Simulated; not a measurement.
Reaction: C2H4Cl2 (SMILES CC(Cl)Cl) → C2H4Cl (SMILES C[CH]Cl, doublet) + Cl (doublet) (the C-Cl bond breaks)
Each species at its own B3LYP-D3(BJ)/def2-TZVP minimum.

Property: bond dissociation energy (0 K, harmonic B3LYP-D3(BJ) zero-point energies), in kcal/mol. UHF or UKS for unpaired electrons; spin-orbit terms are left out. CBS(X,Y): correlation extrapolated as X^-3, Hartree-Fock from the larger set. A bracket is a step between two methods taken in the basis named. The functionals are non-relativistic, so their misses hold any scalar relativity. 'core' is core correlation in cc-pwCVTZ (1s frozen past Ne), 'X2C' scalar relativity in cc-pVTZ-DK, both at CCSD(T).

CCSD(T)/CBS(cc-pV(T+d)Z,cc-pV(Q+d)Z) + [CCSDT(Q) - CCSD(T)]/cc-pV(D+d)Z + core + X2C gives 79.5 kcal/mol.

### Question
How far off this value is PBE/def2-TZVPD, in which direction, and which of these levels come nearer: r2SCAN/def2-TZVPD, wB97M-V/def2-TZVPD, CCSD(T)/CBS(cc-pV(T+d)Z,cc-pV(Q+d)Z) + core + X2C?

### Answer
PBE gives 77.7 kcal/mol, 1.8 kcal/mol below it. Differences of the others: r2SCAN/def2-TZVPD -5.3; wB97M-V/def2-TZVPD -0.4; CCSD(T)/CBS(cc-pV(T+d)Z,cc-pV(Q+d)Z) + core + X2C 0.0 kcal/mol. Nearer than PBE: wB97M-V/def2-TZVPD, CCSD(T)/CBS(cc-pV(T+d)Z,cc-pV(Q+d)Z) + core + X2C.
